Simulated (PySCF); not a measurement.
## Which proton of isobutyraldehyde is most acidic?

Molecule: isobutyraldehyde, `CC(C)C=O` (C4H8O). Optimised structure (Å), atoms numbered from 1:
```
C    -0.3332    1.3601   -0.0268
C     0.1300   -0.0443   -0.4142
C    -0.8478   -1.1162    0.0653
C     1.4881   -0.2994    0.1889
O     2.5011   -0.4938   -0.4290
H    -0.3997    1.4717    1.0679
H    -1.3326    1.5616   -0.4411
H     0.3528    2.1321   -0.4064
H     0.2491   -0.1077   -1.5077
H    -0.5371   -2.1225   -0.2538
H    -1.8528   -0.9277   -0.3410
H    -0.9303   -1.1178    1.1646
H     1.5031   -0.2935    1.3131
```

Energies: ωB97X-D3(BJ)/ma-def2-TZVP (PySCF, density fitting, integration grid level 2) on PBE0-D3(BJ)/ma-def2-SVP structures. The prefix ma- adds one diffuse s and one diffuse p function on all atoms but H. ωB97X-D3(BJ) is ωB97X-V with D3(BJ) in place of VV10. Thermal corrections: PBE0-D3(BJ)/ma-def2-SVP frequencies, unscaled, ideal gas at 298.15 K and 1 bar, quasi-RRHO entropy.

| site | product | ΔH(acid) / kcal/mol | ΔG(acid) / kcal/mol | gas share |
| --- | --- | --- | --- | --- |
| C2 (carbon α to the carbonyl-type group) | `C[C-](C)C=O` | 367.9 | 360.6 | > 99.9 % |
| C4 (carbonyl-type carbon) | `CC(C)[C-]=O` | 395.2 | 387.3 | < 0.1 % |

ΔH and ΔG refer to AH → A⁻ + H⁺ in the gas phase. Shares are Boltzmann weights among the listed products; an error of 10 kJ/mol changes a ratio about 56-fold. Sites whose products fell apart, merged with another or lost in a GFN2-xTB screen aren't listed.

Among these, C2 (carbon α to the carbonyl-type group) wins by 26.8 kcal/mol in gas-phase free energy over C4.

Vertical detachment energies of the anions: `C[C-](C)C=O` 1.49 eV, `CC(C)[C-]=O` 0.65 eV.

Measured values (NIST Chemistry WebBook, evaluated or the median of agreeing entries): deprotonation enthalpy (ΔH) 1535 kJ/mol (computed 1539, difference 4); gas-phase acidity (ΔG) 1504 kJ/mol (computed 1509, difference 5). These are compared with the most favourable site that keeps the skeleton.

Caveats: C1 is not listed: the run failed or kept an imaginary mode, or the ion rearranged or equalled another.

Differences come from unrounded values, so a last digit can differ from that of the printed terms.

Cost: the PySCF run behind this (13 atoms in its input) took 14 min of wall time on one thread of Arm Neoverse V1, with a peak memory of 0.8 GiB. The host was shared with other jobs.
